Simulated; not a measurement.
Relaxing NiC

Method: DFT PBE, scalar-relativistic, plane waves, PAW. Cutoff 420 eV, Γ-centred k mesh, Gaussian smearing, no spin polarisation in the final step.

A relaxed cell is given with its space group left out.

```xyz
2
Lattice="0.0000 2.1715 2.1715 2.1715 0.0000 2.1715 2.1715 2.1715 0.0000" Properties=species:S:1:pos:R:3 pbc="T T T"
Ni    0.0000    0.0000    0.0000
C     1.0858    1.0858    1.0858
```

Formation energies are uncorrected and refer to the elements' standard structures at the same level.

(1) What space group does it have?

(2) What is its formation energy per atom?

(3) Is it a metal?

## Answers

(1) F-43m (No. 216). Conventional cell: a = 4.343 Å. Ni is coordinated by 4 C at 1.88 Å; around C lie 4 Ni at 1.88 Å.

(2) 0.93 eV/atom.

(3) Yes, bands cross the Fermi level on the 22×22×22 mesh.

The final run used a 22×22×22 mesh on its 2-atom cell and 0.10 eV smearing. For metals, differences of a few meV/atom aren't resolved. The cell came from a trial start, so NiC may not exist in this structure.

Cost: 3 runs of about 1.1 core-minutes in all, on Intel Xeon 6975P-C (Granite Rapids) (shared hosts).